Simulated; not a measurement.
Job for the program: R-PBE0/def2-TZVPPD on PH3 (SMILES P) with ghost functions, monomers drawn apart or pushed together. Files ending in .json are basis or fitting sets from the Basis Set Exchange.

Input:
```yaml
crystal:
  periodic: [false, false, false]
  atoms:
    - {symbol: P, position_ang: [0.32626845, 0.17187400, 5.73754935]}
    - {symbol: H, position_ang: [1.03265717, 1.03623192, 4.86274470]}
    - {symbol: H, position_ang: [0.62034964, -0.98315066, 4.96873794]}
    - {symbol: H, position_ang: [-0.91486728, 0.39104164, 5.08729738]}
basis:
  gaussian:
    orbitals: def2-TZVPPD.json
    ghost_atoms:
      - {symbol: Si, position_ang: [-0.22715473, -0.01711905, 0.00445102]}
      - {symbol: H, position_ang: [-0.54673780, 1.34543988, 0.48454813]}
      - {symbol: H, position_ang: [-1.15566798, -0.98985786, 0.62142424]}
      - {symbol: H, position_ang: [1.16441058, -0.35825056, 0.37385341]}
      - {symbol: H, position_ang: [-0.37105497, -0.06596733, -1.46884053]}
hamiltonian:
  xc: {name: PBE0}
scf: {lower_state_search: off}
```

The head of its log:

```
WARN dft: RAYON_NUM_THREADS=1 ignored (pool sized by the plan → 1); use --threads N
Functional definition: PBE0
these checks for a lower state are left out or cut short: stability, starts, cluster_reference, orbital_swaps, neighbouring_geometries, increment
integrals: 0.10 GiB planned
1027 factors; their error is unknown
mean field: 0.85 GiB planned
mean field evaluation 1: about -9333.5569 eV, gradient 1.1e1 eV
mean field evaluation 2: about -9333.7970 eV, gradient 8.3e0 eV
```

**Question.** Predict the final total energy.

**Answer.** -343.0172 hartree.
